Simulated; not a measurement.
Two isomers of C3H3NO: A = `c1cnoc1`, B = `CN=C=C=O`.

Isolated molecules relaxed with PBE0-D4/def2-TZVP; ΔE leaves out vibrations. CBS: MP2 limit from def2 TZ/QZ plus the TZ coupled-cluster correction, frozen cores. DFT in def2-TZVPP. B3LYP here is the variant with VWN-RPA as its local correlation; programs differ in this.

(1) Which isomer does CCSD(T)/CBS put lower? Give the gap. (Best estimate.)

(2) Give E(B) − E(A) in kcal/mol with LDA (SPW92), MP2/def2-TZVPP, CCSD/def2-TZVPP, r2SCAN-D4, BLYP-D4, CCSD(T)/def2-TZVPP, B3LYP. (Best estimate.)

(3) Does the order hold for the free energy at 298.15 K (harmonic terms from PBE0-D4)? (Estimate.)

Largest T1 diagnostic: 0.018.

## Answers

(1) The calculation gave: A, by 28.2 kcal/mol.

(2) Computed: LDA (SPW92) 33.9, MP2/def2-TZVPP 30.3, CCSD/def2-TZVPP 27.7, r2SCAN-D4 25.5, BLYP-D4 17.9, CCSD(T)/def2-TZVPP 26.8, B3LYP 21.8. None reverses the order clearly.

(3) The program gave: Yes: G(B) − G(A) = +24.2 kcal/mol.

At CCSD(T), def2-SVP lies −4.7 kcal/mol from the extrapolated value and def2-TZVPP −1.3 kcal/mol. The D4 term adds +1.2 kcal/mol with B3LYP and +0.5 kcal/mol with PBE0; it sums over pairs of atoms, weighted by their polarisabilities, and B3LYP, whose exchange is more repulsive, gets the larger term.

Wall-clock times of runs on species here (8 atoms): BLYP-D4/def2-TZVPP single point (2 runs), 1 to 1.9 s each; CCSD(T)/def2-SVP single point (2 runs), 1.8 to 4.1 s each; PBE0-D4/def2-TZVP relaxation (2 runs), 10 to 36 s each; PBE0-D4/def2-TZVP vibrational analysis (2 runs), 50 s to 1.8 min each. They ran on 2 to 4 threads of Arm Neoverse V1 or Arm Neoverse V2. The hosts were shared, and the program was a development build.
